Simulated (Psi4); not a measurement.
# SiH (SMILES [SiH]): UTPSS/def2-TZVPPD (sweep point 5)

What is the vertical ionisation energy of SiH at UTPSS/def2-TZVPPD (sweep point 5)? 

Program for the calculation: Psi4 1.11.

## (1) The structure to begin with

SiH: 2 atoms, total charge 0, spin state doublet. As SMILES, `[SiH]`. The coordinates come from a GFN2-xTB relaxation.

Bond lengths: Si1–H2 1.517 Å.

## (2) The energy at UTPSS/def2-TZVPPD (sweep point 5)

File hsi.dat:

```
memory 1.6 GB

molecule {
  0 2
  Si     0.000000     0.000000     0.000000
  H      0.000000     0.000000     1.516560
  units angstrom
  symmetry c1
}

set reference uks
set puream true
set scf_type pk
set dft_radial_points 99
set dft_spherical_points 590
set maxiter 150

e_tot, wfn = energy("tpss/def2-TZVPPD", return_wfn=True)
```

The run is started by

```
psi4 -i hsi.dat -o hsi.out -n 1
```

hsi.out:

```text
[...]
  Running in c1 symmetry.
[...]
  Nuclear repulsion =    4.885056278274516
[...]
  Multiplicity = 2
[...]
  Nalpha       = 8
  Nbeta        = 7
[...]
    Number of basis functions: 65
[...]
   @UKS iter   1:  -289.98054047117859   -3.06095e-01   4.64287e-03 DIIS/ADIIS
[...]
   @UKS iter   8:  -290.01168710029594   -1.42998e-08   3.55972e-07 DIIS
[...]
   @S^2 Observed:                7.580335180E-01
[...]
    Orbital Energies [Eh]
    ---------------------
    Alpha Occupied:
       1A    -65.707061     2A     -5.137615     3A     -3.518467
       4A     -3.512171     5A     -3.506336     6A     -0.452696
       7A     -0.254733     8A     -0.170709
    Alpha Virtual:
       9A     -0.148803    10A      0.005962    11A      0.024676
      12A      0.068769    13A      0.069543    14A      0.071411
      15A      0.073400    16A      0.092236    17A      0.161127
      18A      0.171657    19A      0.175750    20A      0.227395
      21A      0.229261    22A      0.278691    23A      0.283603
      24A      0.294288    25A      0.315715    26A      0.318276
[...]
  @UKS Final Energy:  -290.01168710029594
   => Energetics <=
    Nuclear Repulsion Energy =              4.8850562782745159
    One-Electron Energy =                -411.0452986421570358
    Two-Electron Energy =                 137.3632132027778994
    DFT Exchange-Correlation Energy =     -21.2146579391913583
    Empirical Dispersion Energy =           0.0000000000000000
    VV10 Nonlocal Energy =                  0.0000000000000000
    Total Energy =                       -290.0116871002959442
[...]
 Multipole Moments:
 ------------------------------------------------------------------------------------
     Multipole            Electronic (a.u.)      Nuclear  (a.u.)        Total (a.u.)
 ------------------------------------------------------------------------------------
 L = 1.  Multiply by 2.5417464519 to convert [e a0] to [Debye]
 Dipole X            :         -0.0000001            0.0000000           -0.0000001
 Dipole Y            :          0.0000001            0.0000000            0.0000001
 Dipole Z            :         -1.2991895            1.3711443            0.0719549
 Magnitude           :                                                    0.0719549
[...]
```

It took 9.6 s on 1 thread of Intel Xeon 6975P-C (Granite Rapids), shared host; peak memory 0.75 GiB.

## (3) The singlet cation

File input.inp:

```
memory 1600 MB

molecule {
  1 1
  Si     0.000000     0.000000     0.000000
  H      0.000000     0.000000     1.516560
  units angstrom
  symmetry c1
}

set basis def2-TZVPPD
set puream true
set scf_type pk
set dft_radial_points 99
set dft_spherical_points 590

E, wfn = energy('tpss', return_wfn=True)
print_variables()
```

The run is started by

```
psi4 -i input.inp -o input.out -n 1
```

input.out:

```text
[...]
  Running in c1 symmetry.
[...]
  Nuclear repulsion =    4.885056278274516
[...]
  Multiplicity = 1
[...]
  Nalpha       = 7
  Nbeta        = 7
[...]
    Number of basis functions: 65
[...]
   @RKS iter   1:  -289.70053912969934   -2.60935e-02   3.57112e-03 DIIS/ADIIS
[...]
   @RKS iter   7:  -289.71496000648921   -4.55356e-09   7.04642e-08 DIIS
[...]
    Orbital Energies [Eh]
    ---------------------
    Doubly Occupied:
       1A    -66.066057     2A     -5.489174     3A     -3.868623
       4A     -3.868623     5A     -3.854021     6A     -0.738703
       7A     -0.532440
[...]
  @RKS Final Energy:  -289.71496000648921
   => Energetics <=
    Nuclear Repulsion Energy =              4.8850562782745159
    One-Electron Energy =                -406.0863320638936784
    Two-Electron Energy =                 132.4408989821134242
    DFT Exchange-Correlation Energy =     -20.9545832029835104
    Empirical Dispersion Energy =           0.0000000000000000
    VV10 Nonlocal Energy =                  0.0000000000000000
    Total Energy =                       -289.7149600064892070
[...]
 Multipole Moments:
 ------------------------------------------------------------------------------------
     Multipole            Electronic (a.u.)      Nuclear  (a.u.)        Total (a.u.)
 ------------------------------------------------------------------------------------
 L = 1.  Multiply by 2.5417464519 to convert [e a0] to [Debye]
 Dipole X            :         -0.0000000            0.0000000           -0.0000000
 Dipole Y            :         -0.0000001            0.0000000           -0.0000001
 Dipole Z            :         -1.1826051            1.3711443            0.1885393
 Magnitude           :                                                    0.1885393
[...]
```

It took 6.3 s on 1 thread of Intel Xeon 6975P-C (Granite Rapids), shared host; peak memory 0.74 GiB.

## (4) What came out

Level: UTPSS/def2-TZVPPD (sweep point 5).

```
                                          quantity          value
                         doublet SiH: total energy  -290.01169 Eh
                        doublet SiH: dipole moment         0.18 D
   doublet SiH: HOMO energy (highest over α and β)       -4.65 eV
    doublet SiH: LUMO energy (lowest over α and β)       -4.05 eV
                                 doublet SiH: ⟨S²⟩          0.758
                      singlet cation: total energy  -289.71496 Eh
                       singlet cation: HOMO energy      -14.49 eV
                       singlet cation: LUMO energy      -11.40 eV
                     singlet cation: HOMO–LUMO gap        3.08 eV
vertical ionisation energy (to the singlet cation)       8.074 eV
```

What this shows: The vertical ionisation energy comes to 8.07 eV (779 kJ/mol). Only the singlet of the ionised species was computed; a triplet could lie lower.
